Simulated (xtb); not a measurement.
C₂H₇N, charge -1, doublet, at the geometry of the source list (a state made from the parent by changing its charge; the spin is typed, not shown lowest); xtb with GFN0-xTB.

Input for xtb:
```
$ xtb mol.xyz --gfn 0 --chrg -1 --uhf 1 --hess --json

# file mol.xyz
10

C      1.18970000     0.18650000     0.13320000
N     -0.00830000     0.19880000    -0.68070000
C     -1.20580000    -0.08280000     0.08390000
H      1.35830000    -0.76830000     0.65570000
H      1.10620000     0.97390000     0.88260000
H      2.04980000     0.39670000    -0.49920000
H      0.08390000    -0.48530000    -1.42740000
H     -1.17930000    -1.05360000     0.60350000
H     -2.06480000    -0.06590000    -0.58390000
H     -1.32970000     0.70000000     0.83240000
```

What the program printed (banner, timings and long lists left out):

```
   ID    Z sym.   atoms
    1    6 C      1, 3
    2    7 N      2
    3    1 H      4-10

           -------------------------------------------------
          |                Calculation Setup                |
           -------------------------------------------------

           -------------------------------------------------
          |                 G F N 0 - x T B                 |
           -------------------------------------------------

          ...................................................
          :                      SETUP                      :
          :.................................................:
          :  # basis functions                  26          :
          :  # atomic orbitals                  26          :
          :  # shells                           20          :
          :  # electrons                        21          :
          :  electronic temp.          300.0000000     K    :
          :  accuracy                    1.0000000          :
          :  -> integral cutoff          0.2500000E+02      :
          :  -> integral neglect         0.1000000E-07      :
          ...................................................

         :::::::::::::::::::::::::::::::::::::::::::::::::::::
         ::                     SUMMARY                     ::
         :::::::::::::::::::::::::::::::::::::::::::::::::::::
         :: total energy             -12.321175341412 Eh    ::
         :: gradient norm              0.024586597633 Eh/a0 ::
         :: HOMO-LUMO gap              0.022395595211 eV    ::
         ::.................................................::
         :: H0 energy                -11.303299359361 Eh    ::
         :: repulsion energy           0.152588517190 Eh    ::
         :: electrostat energy        -1.142693747713 Eh    ::
         :: -> Gsolv                   0.000000000000 Eh    ::
         ::    -> Gsasa                0.000000000000 Eh    ::
         ::    -> Gshift               0.000000000000 Eh    ::
         :: dispersion energy         -0.002281280906 Eh    ::
         :: short-range corr.         -0.025489470622 Eh    ::
         :: add. restraining           0.000000000000 Eh    ::
         :: total charge              -1.000000000000 e     ::
         :::::::::::::::::::::::::::::::::::::::::::::::::::::

           -------------------------------------------------
          |                Numerical Hessian                |
           -------------------------------------------------
step length          :   0.00500
SCC accuracy         :   0.30000
Hessian scale factor :   1.00000
frozen atoms in %    :   0.00000    0
RMS gradient         :   0.02459 !! INCOMPLETELY OPTIMIZED GEOMETRY !!
estimated CPU  time      0.00 min

writing file <hessian>.

 projected vibrational frequencies (cm⁻¹)
eigval :       -0.00    -0.00     0.00     0.00     0.00     0.00
eigval :    -1798.80  -848.67  -212.68    54.13   286.21   694.31
eigval :      980.34  1103.00  1116.89  1140.48  1221.48  1305.52
eigval :     1357.55  1473.14  1484.46  1494.97  1502.01  2556.60
eigval :     2946.44  2958.04  3082.10  3095.60  3133.39  3149.41
           -------------------------------------------------
          |                Property Printout                |
           -------------------------------------------------

    * Orbital Energies and Occupations

         #    Occupation            Energy/Eh            Energy/eV
      -------------------------------------------------------------
         1        2.0000           -0.6994739             -19.0337
         2        2.0000           -0.6255699             -17.0226
         3        2.0000           -0.6171118             -16.7925
         4        2.0000           -0.5740052             -15.6195
         5        2.0000           -0.5510761             -14.9955
         6        2.0000           -0.5453966             -14.8410
         7        2.0000           -0.5206726             -14.1682
         8        2.0000           -0.5047314             -13.7344
         9        2.0000           -0.5039729             -13.7138
        10        2.0000           -0.4312633             -11.7353
        11        0.6066           -0.1558022              -4.2396 (HOMO)
        12        0.3934           -0.1549792              -4.2172 (LUMO)
        13                         -0.1252872              -3.4092
        14                         -0.1020063              -2.7757
        15                         -0.0904293              -2.4607
        16                         -0.0771892              -2.1004
        17                         -0.0666161              -1.8127
        18                          0.0071912               0.1957
        19                          0.0211276               0.5749
        20                          0.1813666               4.9352
        21                          0.2270082               6.1772
        22                          0.2348120               6.3896
       ...                                ...                  ...
        26                          0.3777575              10.2793
      -------------------------------------------------------------
                  HL-Gap            0.0008230 Eh            0.0224 eV
             Fermi-level            0.0000000 Eh            0.0000 eV

     #   Z          covCN         q      C6AA      α(0)
     1   6 C        3.694     0.120    21.005     6.632
     2   7 N        2.675    -0.946    47.893    10.361
     3   6 C        3.694     0.120    21.005     6.632
     4   1 H        0.923    -0.095     5.402     3.635
     5   1 H        0.924    -0.065     4.472     3.307
     6   1 H        0.925    -0.096     5.433     3.645
     7   1 H        0.860     0.219     1.014     1.578
     8   1 H        0.923    -0.095     5.402     3.635
     9   1 H        0.925    -0.096     5.434     3.645
    10   1 H        0.925    -0.065     4.472     3.307

[...]
     9   1 H    1.033 --     3 C    0.973
    10   1 H    1.083 --     3 C    0.970
 ---------------------------------------------------------------------------

Topologies differ in total number of bonds
Writing topology from bond orders to xtbtopo.mol

 dipole moment from electron density (au)
     X       Y       Z
   0.0496  -0.5514   0.6098  total (Debye):    2.094

           -------------------------------------------------
          |               Frequency Printout                |
           -------------------------------------------------
 projected vibrational frequencies (cm⁻¹)
eigval :       -0.00    -0.00     0.00     0.00     0.00     0.00
eigval :    -1798.80  -848.67  -212.68    54.13   286.21   694.31
eigval :      980.34  1103.00  1116.89  1140.48  1221.48  1305.52
eigval :     1357.55  1473.14  1484.46  1494.97  1502.01  2556.60
eigval :     2946.44  2958.04  3082.10  3095.60  3133.39  3149.41
 reduced masses (amu)
   1: 10.05   2: 10.70   3:  8.41   4: 10.04   5:  8.54   6:  7.67   7:  1.25   8:  2.66
   9:  2.71  10:  1.26  11:  8.87  12:  6.72  13:  3.75  14:  6.98  15:  5.81  16:  7.62
  17:  7.67  18:  2.46  19:  3.09  20:  1.76  21:  1.82  22:  1.47  23:  1.58  24:  2.05
  25:  1.80  26:  1.82  27:  2.03  28:  1.96  29:  1.35  30:  1.36
 IR intensities (km·mol⁻¹)
   1: 16.47   2: 17.21   3:  4.60   4: 17.27   5:  2.23   6: 10.10   7: 60.22   8: 24.20
   9:  2.41  10:  0.00  11: 11.55  12: 33.92  13:  0.42  14:  7.64  15:  1.86  16:  6.18
  17:  2.20  18: 10.21  19: 44.62  20: 11.99  21:  0.02  22: 23.24  23: 12.24  24: 28.62
  25: 15.53  26: 93.86  27: 50.21  28: 11.84  29: 28.19  30:166.83
 Raman intensities (Ä⁴*amu⁻¹)
   1:  0.00   2:  0.00   3:  0.00   4:  0.00   5:  0.00   6:  0.00   7:  0.00   8:  0.00
   9:  0.00  10:  0.00  11:  0.00  12:  0.00  13:  0.00  14:  0.00  15:  0.00  16:  0.00
  17:  0.00  18:  0.00  19:  0.00  20:  0.00  21:  0.00  22:  0.00  23:  0.00  24:  0.00
  25:  0.00  26:  0.00  27:  0.00  28:  0.00  29:  0.00  30:  0.00
Molecule has the following symmetry elements: (sigma)
It seems to be the Cs point group
 output can be read by thermo (or use thermo option).
 writing <g98.out> molden fake output.
 recommended (thermochemical) frequency scaling factor: 1.0
           -------------------------------------------------
          |             Thermodynamic Functions             |
           -------------------------------------------------

cs  symmetry found (for desy threshold:  0.10E+00) used in thermo

          ...................................................
          :                      SETUP                      :
          :.................................................:
          :  # frequencies                          21      :
          :  # imaginary freq.                       3      :
          :  linear?                             false      :
          :  only rotor calc.                    false      :
          :  symmetry                               cs      :
          :  rotational number                       1      :
          :  scaling factor                  1.0000000      :
          :  rotor cutoff                   50.0000000 cm⁻¹ :
          :  imag. cutoff                  -20.0000000 cm⁻¹ :
          :.................................................:

    mode    ω/cm⁻¹     T·S(HO)/kcal·mol⁻¹    T·S(FR)/kcal·mol⁻¹   T·S(vib)
   ------------------------------------------------------------------------
       1     54.13    -1.38956 ( 57.86%)    -1.03092 ( 42.14%)    -1.23844
       2    286.21    -0.44612 ( 99.91%)    -0.53929 (  0.09%)    -0.44620
   ------------------------------------------------------------------------

   temp. (K)  partition function   enthalpy   heat capacity  entropy
                                   cal/mol     cal/K/mol   cal/K/mol   J/K/mol
 298.15  VIB   6.21                  968.726      6.064      6.373
         ROT  0.166E+05              888.752      2.981     22.290
         INT  0.103E+06             1857.479      9.045     28.663
         TR   0.293E+27             1481.254      4.968     37.326
         TOT                        3338.7326    14.0128    65.9898   276.1013

       T/K    H(0)-H(T)+PV         H(T)/Eh          T*S/Eh         G(T)/Eh
   ------------------------------------------------------------------------
    298.15    0.532061E-02    0.876446E-01    0.313539E-01    0.562907E-01
   ------------------------------------------------------------------------

         :::::::::::::::::::::::::::::::::::::::::::::::::::::
         ::                  THERMODYNAMIC                  ::
         :::::::::::::::::::::::::::::::::::::::::::::::::::::
         :: total free energy         -12.264884617005 Eh   ::
         ::.................................................::
         :: total energy              -12.321175341412 Eh   ::
         :: zero point energy           0.082323997662 Eh   ::
         :: G(RRHO) w/o ZPVE           -0.026033273255 Eh   ::
         :: G(RRHO) contrib.            0.056290724407 Eh   ::
         :::::::::::::::::::::::::::::::::::::::::::::::::::::
imag cut-off (cm-1) :    5.00
 found            3  significant imaginary frequencies
 writing imag mode distorted coords to xtbhess.xyz
 for further optimization.

           -------------------------------------------------
          | TOTAL ENERGY              -12.321175341412 Eh   |
          | TOTAL ENTHALPY            -12.233530734680 Eh   |
          | TOTAL FREE ENERGY         -12.264884617005 Eh   |
          | GRADIENT NORM               0.024586597633 Eh/α |
          | HOMO-LUMO GAP               0.022395595211 eV   |
           -------------------------------------------------
########################################################################
[WARNING] Runtime exception occurred
-1- hessian_numhess: Hessian on incompletely optimized geometry!
########################################################################

normal termination of xtb
```
